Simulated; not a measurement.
Born–Oppenheimer molecular dynamics of CH₅OSi (8 atoms, charge 1, multiplicity 1). It starts at the highest image of a converged band. Of that band: Neighbouring images differ by up to 2.1 eV, so the band resolves the path poorly. A vibrational analysis at the climbing image gives one clearly imaginary mode, 1920i cm⁻¹: a first-order saddle point.

The calculation used RKS B3LYP/def2-SVPD.

```json
{"ensemble": "NVE (velocity Verlet)", "time step": "0.5 fs", "steps asked": "200", "starting velocities drawn for": "100 K", "seed": "4330"}
```

Frames 2.5 fs apart, positions in Å.

Velocities at 25.0 fs (Å/ps):

```
O -0.58 -6.67 1.25
C 2.24 7.13 -4.94
Si -1.75 -1.91 -0.07
H 41.92 16.57 45.17
H -9.40 52.21 -13.75
H -4.73 -0.85 0.90
H 2.04 8.23 1.29
H 1.54 -2.15 7.34
```

```xyz
8
Properties=species:S:1:pos:R:3 time_fs=25.0 energy_less_start_eV=-0.400 T=614
O -0.987 0.407 -1.247
C 0.206 0.765 -0.506
Si 0.675 -0.378 0.946
H -1.355 -0.454 -0.847
H -1.488 0.693 -1.981
H 0.541 0.544 2.119
H 2.116 -0.622 0.599
H -0.242 -1.530 1.081
8
Properties=species:S:1:pos:R:3 time_fs=27.5 energy_less_start_eV=-0.387 T=598
O -0.987 0.386 -1.238
C 0.211 0.787 -0.522
Si 0.672 -0.383 0.946
H -1.273 -0.398 -0.766
H -1.507 0.850 -2.036
H 0.529 0.542 2.113
H 2.111 -0.606 0.603
H -0.241 -1.544 1.094
8
Properties=species:S:1:pos:R:3 time_fs=30.0 energy_less_start_eV=-0.374 T=583
O -0.983 0.367 -1.227
C 0.213 0.813 -0.543
Si 0.668 -0.387 0.947
H -1.288 -0.394 -0.722
H -1.455 0.958 -1.997
H 0.516 0.542 2.096
H 2.091 -0.600 0.608
H -0.243 -1.569 1.095
8
Properties=species:S:1:pos:R:3 time_fs=32.5 energy_less_start_eV=-0.609 T=881
O -0.975 0.355 -1.218
C 0.213 0.841 -0.568
Si 0.665 -0.390 0.948
H -1.404 -0.433 -0.721
H -1.349 0.967 -1.845
H 0.500 0.547 2.076
H 2.074 -0.610 0.611
H -0.241 -1.591 1.079
8
Properties=species:S:1:pos:R:3 time_fs=35.0 energy_less_start_eV=-0.649 T=933
O -0.960 0.338 -1.199
C 0.210 0.865 -0.591
Si 0.662 -0.391 0.948
H -1.550 -0.414 -0.809
H -1.311 1.004 -1.754
H 0.481 0.559 2.066
H 2.074 -0.638 0.615
H -0.234 -1.597 1.044
8
Properties=species:S:1:pos:R:3 time_fs=37.5 energy_less_start_eV=-0.464 T=697
O -0.944 0.316 -1.172
C 0.208 0.882 -0.609
Si 0.660 -0.391 0.947
H -1.669 -0.339 -0.947
H -1.356 1.093 -1.758
H 0.461 0.573 2.064
H 2.084 -0.680 0.623
H -0.227 -1.587 0.991
8
Properties=species:S:1:pos:R:3 time_fs=40.0 energy_less_start_eV=-0.186 T=340
O -0.935 0.306 -1.155
C 0.208 0.888 -0.616
Si 0.659 -0.389 0.945
H -1.744 -0.282 -1.055
H -1.369 1.066 -1.727
H 0.441 0.579 2.066
H 2.089 -0.727 0.641
H -0.227 -1.568 0.927
8
Properties=species:S:1:pos:R:3 time_fs=42.5 energy_less_start_eV=-0.135 T=274
O -0.939 0.309 -1.149
C 0.213 0.885 -0.612
Si 0.659 -0.384 0.941
H -1.760 -0.289 -1.091
H -1.328 0.960 -1.679
H 0.423 0.572 2.064
H 2.078 -0.770 0.672
H -0.244 -1.550 0.858
8
Properties=species:S:1:pos:R:3 time_fs=45.0 energy_less_start_eV=-0.552 T=808
O -0.950 0.312 -1.148
C 0.223 0.874 -0.596
Si 0.662 -0.377 0.936
H -1.703 -0.361 -1.042
H -1.317 0.965 -1.755
H 0.408 0.553 2.062
H 2.057 -0.805 0.715
H -0.276 -1.531 0.788
8
Properties=species:S:1:pos:R:3 time_fs=47.5 energy_less_start_eV=-0.701 T=1003
O -0.967 0.319 -1.152
C 0.234 0.854 -0.573
Si 0.664 -0.369 0.929
H -1.579 -0.462 -0.935
H -1.322 1.008 -1.888
H 0.392 0.528 2.067
H 2.044 -0.834 0.761
H -0.313 -1.503 0.725
8
Properties=species:S:1:pos:R:3 time_fs=50.0 energy_less_start_eV=-0.768 T=1087
O -0.986 0.336 -1.162
C 0.243 0.828 -0.547
Si 0.666 -0.362 0.921
H -1.414 -0.541 -0.822
H -1.297 0.936 -1.927
H 0.374 0.504 2.084
H 2.048 -0.859 0.808
H -0.349 -1.460 0.672
8
Properties=species:S:1:pos:R:3 time_fs=52.5 energy_less_start_eV=-0.472 T=710
O -0.999 0.353 -1.169
C 0.247 0.801 -0.526
Si 0.668 -0.356 0.913
H -1.250 -0.558 -0.758
H -1.282 0.796 -1.925
H 0.354 0.481 2.107
H 2.060 -0.878 0.850
H -0.382 -1.411 0.632
```

Of the whole run (100 fs, mean temperature of the second half 678 K): The conserved energy stayed within 0.52 meV per atom of its start (net change -0.18 meV per atom), so the integration is sound. The kinetic energy rose, since the run started high on the potential surface and went downhill. A run of 0.1 ps of so small a system gives no equilibrium averages. The orbitals stay closed-shell, which can raise the energy where a bond breaks towards radicals; this wasn't checked here.

Run time: 6.3 min on 2 threads of Arm Neoverse V1, on a shared host, peak memory 0.21 GiB.
